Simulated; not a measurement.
**Cohesive energy of cubic ReO₃ at several levels of theory**

No measured value is used here.

```json
[
 {"level (code)": "LDA", "value (eV/atom)": "___", "cell (Å³/atom)": "12.91"},
 {"level (code)": "PBE", "value (eV/atom)": "5.97", "cell (Å³/atom)": "13.45"},
 {"level (code)": "PBE-D3(BJ)", "value (eV/atom)": "___", "cell (Å³/atom)": "13.34"},
 {"level (code)": "PBEsol-D3(BJ)", "value (eV/atom)": "6.60", "cell (Å³/atom)": "13.07"},
 {"level (code)": "r²SCAN+rVV10", "value (eV/atom)": "5.91", "cell (Å³/atom)": "13.09"},
 {"level (code)": "B3LYP (VWN-RPA form)", "value (eV/atom)": "5.26", "cell (Å³/atom)": "13.27"},
 {"level (code)": "HSE06-D3(BJ)", "value (eV/atom)": "5.47", "cell (Å³/atom)": "12.84"},
 {"level (code)": "Hartree–Fock", "value (eV/atom)": "1.71", "cell (Å³/atom)": "12.53"}
]
```

Problem. Complete the blanks.

Solution. 
- LDA, value (eV/atom): 7.27
- PBE-D3(BJ), value (eV/atom): 6.12

Free atoms are spin-polarised, in the lowest state found; at levels without +SOC their spin–orbit coupling is left out.  Density-functional levels without +SOC have no spin–orbit coupling, which shifts binding energies of heavy elements. B3LYP (VWN-RPA form), HSE06-D3(BJ), Hartree–Fock: the run has no spin polarisation, so it can have missed a magnetic state. B3LYP (VWN-RPA form), HSE06-D3(BJ), Hartree–Fock: the free atom's electronic state is in doubt. Each level is taken at its own relaxed cell. Cutoffs and k meshes differ between the levels. The program's density-functional and Hartree–Fock values are scalar-relativistic unless marked +SOC, with PAW data made under PBE.
